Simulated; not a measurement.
Surface energy of the (111) face of bcc Mo at several levels of theory

No measured value is used here.

```csv
level (code),value (J/m²)
LDA,?
PBE,3.00
PBEsol,3.34
```

Question: Complete the blanks.

Answer: 
- LDA, value (J/m²): 3.45

Computed faces are unreconstructed. Each level is taken at its own relaxed cell. The program's density-functional and Hartree–Fock values are scalar-relativistic unless marked +SOC, with PAW data made under PBE.
